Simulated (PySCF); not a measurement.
Molecule: SMILES CCCCNC, C₅H₁₃N.

Molfile (atoms numbered from 1):
```
C5H13N
     RDKit          3D

 19 18  0  0  0  0  0  0  0  0999 V2000
   -2.9743    0.7482   -0.1797 C   0  0  0  0  0  0  0  0  0  0  0  0
   -1.5523    0.5629   -0.6845 C   0  0  0  0  0  0  0  0  0  0  0  0
   -0.5887    0.0859    0.3920 C   0  0  0  0  0  0  0  0  0  0  0  0
    0.8285   -0.1274   -0.1105 C   0  0  0  0  0  0  0  0  0  0  0  0
    1.7211   -0.5146    0.9538 N   0  0  0  0  0  0  0  0  0  0  0  0
    3.0803   -0.7335    0.5339 C   0  0  0  0  0  0  0  0  0  0  0  0
   -3.6466    1.1017   -0.9762 H   0  0  0  0  0  0  0  0  0  0  0  0
   -3.0136    1.4833    0.6402 H   0  0  0  0  0  0  0  0  0  0  0  0
   -3.3868   -0.1973    0.2083 H   0  0  0  0  0  0  0  0  0  0  0  0
   -1.1817    1.5147   -1.1050 H   0  0  0  0  0  0  0  0  0  0  0  0
   -1.5474   -0.1555   -1.5234 H   0  0  0  0  0  0  0  0  0  0  0  0
   -0.9664   -0.8604    0.8236 H   0  0  0  0  0  0  0  0  0  0  0  0
   -0.5580    0.8084    1.2253 H   0  0  0  0  0  0  0  0  0  0  0  0
    0.8128   -0.8583   -0.9543 H   0  0  0  0  0  0  0  0  0  0  0  0
    1.2044    0.8164   -0.5474 H   0  0  0  0  0  0  0  0  0  0  0  0
    1.3589   -1.3421    1.4221 H   0  0  0  0  0  0  0  0  0  0  0  0
    3.5130    0.2096    0.1597 H   0  0  0  0  0  0  0  0  0  0  0  0
    3.2010   -1.4866   -0.2773 H   0  0  0  0  0  0  0  0  0  0  0  0
    3.6958   -1.0554    1.3876 H   0  0  0  0  0  0  0  0  0  0  0  0
  1  2  1  0
  2  3  1  0
  3  4  1  0
  4  5  1  0
  5  6  1  0
  1  7  1  0
  1  8  1  0
  1  9  1  0
  2 10  1  0
  2 11  1  0
  3 12  1  0
  3 13  1  0
  4 14  1  0
  4 15  1  0
  5 16  1  0
  6 17  1  0
  6 18  1  0
  6 19  1  0
M  END
```

Geometry PBE0-D3(BJ)/def2-SVP throughout; GIAO in PySCF, gas phase, one conformer, non-relativistic; equivalent atoms averaged; basis pcSseg-1.

(1) How do the shifts δ (against TMS at the same level) depend on the functional? (a selection of nuclei; ppm; last column core-seconds on shared hosts with different chips, so compare them loosely)

(2) Which nucleus among those listed moves most, in ppm?

## Answers

(1) 
```csv
functional,kind,C4,C6,C3,C2,C1,H17/H18/H19,H7/H8/H9,H10/H11,H16,core-s
HF,Hartree–Fock,49.7,35.5,33.4,21.4,16.3,2.31,1.05,1.00,-0.65,8.2
LDA,LDA,60.7,39.6,39.8,24.4,15.5,2.60,1.01,1.32,-0.71,22
PBE,GGA,59.1,39.9,39.2,25.7,17.0,2.56,1.02,1.30,-0.70,26
BLYP,GGA,60.8,40.8,41.0,27.3,17.9,2.59,1.05,1.32,-0.68,26
BP86,GGA,59.0,40.1,38.9,25.5,17.1,2.56,1.03,1.28,-0.67,25
OPBE,GGA,54.9,38.3,36.1,24.6,17.0,2.48,1.00,1.25,-0.62,27
KT2,GGA,58.1,39.5,38.3,25.3,17.0,2.56,1.03,1.28,-0.70,23
KT3,GGA,56.9,39.2,37.9,26.2,17.6,2.51,1.03,1.28,-0.63,21
B97-D,GGA,58.1,39.9,38.7,26.2,17.8,2.56,1.05,1.29,-0.61,21
B3LYP,global hybrid,58.3,39.6,39.0,25.6,17.3,2.50,1.04,1.22,-0.68,16
PBE0,global hybrid,56.1,38.5,36.9,24.0,16.6,2.45,1.01,1.18,-0.69,24
mPW1PW91,global hybrid,55.8,38.6,36.7,23.9,16.8,2.44,1.01,1.16,-0.68,17
WP04,global hybrid,56.3,39.8,37.0,26.1,18.1,2.31,0.97,1.11,-0.38,36
B97-2,global hybrid,55.7,38.7,36.7,24.4,17.1,2.45,1.02,1.18,-0.64,36
BHandHLYP,global hybrid,55.1,38.0,36.7,23.8,16.8,2.40,1.04,1.12,-0.66,36
CAM-B3LYP,range-separated hybrid,56.9,38.7,37.7,24.2,16.5,2.46,1.03,1.17,-0.69,49
wB97X-D,range-separated hybrid,55.5,38.7,36.3,23.4,16.6,2.43,1.01,1.12,-0.68,48
LC-wPBE,range-separated hybrid,53.0,37.2,34.2,21.6,15.6,2.35,0.99,1.07,-0.68,58
```

(2) C4 (sp3 CH2 bonded to N): from 49.7 ppm with HF to 60.8 ppm with BLYP. The smallest spread is 0.09 ppm, at H7/H8/H9. Proton shifts span only some 12 ppm, so a few tenths of a ppm matter as much there as several ppm in carbon.

Hardware for the timed runs behind this: one thread of Arm Neoverse V1 (where recorded). Some machines were shared with other jobs.
